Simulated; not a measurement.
A nudged elastic band was laid between two geometries of BH$_{7}$Si (9 atoms, charge 0, multiplicity 1).

Theory: RKS revPBE-D4/def2-SVP.

| Item | Value |
| --- | --- |
| movable images | 5 |
| climbing image | yes |
| spring | 5.0 eV/Å² |
| optimiser | quadratic models (default) |
| start path | through a guess of the saddle point |
| force threshold | 0.05 eV/Å |
| iteration limit | 60 |
| end points | relaxed |

Image 0:

```xyz
9
Properties=species:S:1:pos:R:3
B -0.114 -0.068 0.354
H 0.587 0.774 0.886
H 0.590 -0.713 -0.446
H -1.182 0.209 -0.157
Si 0.196 -2.188 0.785
H -0.418 -2.871 -0.398
H 1.681 -2.352 0.889
H -0.404 -2.829 2.016
H -0.462 -0.752 1.400
```

Image 6:

```xyz
9
Properties=species:S:1:pos:R:3
B 0.004 -0.067 0.300
H -0.084 0.798 1.153
H 0.380 0.175 -0.831
H -1.067 -0.704 0.284
Si 0.085 -2.187 0.829
H -0.368 -2.865 -0.427
H 1.392 -2.838 1.223
H -0.851 -2.352 1.987
H 0.984 -0.750 0.810
```

**Question.** Which bonds break or form, and what moves?

**Answer.** No bond is made or broken.  The two ends are copies of one structure, up to a mirror image or an exchange of like atoms.

**Question.** Give the energies along the band, and the barrier.

**Answer.** It converged. The highest image is number 4 of 0 to 6, 3.9 kJ/mol above the ends, which have the same energy within 2 meV. A vibrational analysis at the climbing image gives one clearly imaginary mode, 189i cm⁻¹: a first-order saddle point.

```csv
image,path coordinate (Å),energy (kJ/mol)
0,0.00,0.0
1,0.36,0.3
2,0.73,1.4
3,1.09,3.0
4,1.46,3.9
5,2.16,1.5
6,2.86,0.0
```

**Question.** What is the geometry of the highest image?

**Answer.** 
```xyz
9
Properties=species:S:1:pos:R:3
B -0.081 -0.123 0.352
H 0.112 0.979 0.840
H 0.646 -0.352 -0.610
H -1.273 -0.395 0.241
Si 0.149 -2.188 0.754
H -0.402 -2.759 -0.516
H 1.577 -2.628 0.918
H -0.663 -2.686 1.916
H 0.410 -0.637 1.433
```

**Question.** What are the harmonic wavenumbers there?

**Answer.** 189i, 255, 307, 606, 653, 665, 899, 920, 929, 946, 1033, 1101, 1125, 1335, 2103, 2175, 2182, 2196, 2412, 2509, 2543 cm⁻¹.

The band took 30 iterations and about 120 core-seconds.

Run time: 120 s on 1 thread of INTEL(R) XEON(R) PLATINUM 8581C CPU @ 2.30GHz (Emerald Rapids) (shared host), peak memory 0.13 GiB.
